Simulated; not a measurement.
## Cohesive energy of Cs (bcc, Im-3m) (energy to part it into free atoms): levels of theory

This concerns the cohesive energy of Cs (bcc, Im-3m) (energy to part it into free atoms). Reaction: Cs (bcc) → Cs (atom). The value is per atom of the solid.

The free Cs atom (doublet) was run in a periodic box of 11 × 11 × 12 Å at the Γ point only. This box is small for so diffuse a 6s shell: overlap with the periodic images lowers the atom's energy, so the cohesive energies here come out somewhat too low at every level.

Method: PAW, neutral cells at 0 K with nuclei at rest, on structures from PBE. The program runs with its PAW set soft_1. Other levels take these structures, unless marked own geometry. The lattices are those relaxed with PBE, so at other levels the solids can be strained, which adds to the spread. A dispersion term (D3(BJ), or D4 for r2SCAN) was computed beside these levels and is taken off wherever the name lacks it. Space groups of crystals are read within 0.01 Å. The runs are scalar-relativistic, without spin-orbit coupling.

| Functional | value (eV/atom) |
|---|---|
| PBE | 0.66 |
| PBE+D3(BJ) | 0.74 |
| LDA | ? |
| PBEsol | 0.73 |
| RPBE | ? |
| r2SCAN+D4 | 0.62 |
| r2SCAN (own geometry) | 0.62 |

Fill in the missing entries.


- LDA, value (eV/atom): 0.80
- RPBE, value (eV/atom): 0.58

The levels shown span 0.22 eV/atom, from RPBE (0.58) to LDA (0.80).

Rough cost of one single point on Cs (bcc), against PBEsol's on the same shared machine and with each level's own mesh and cutoff: r2SCAN about 2 times.
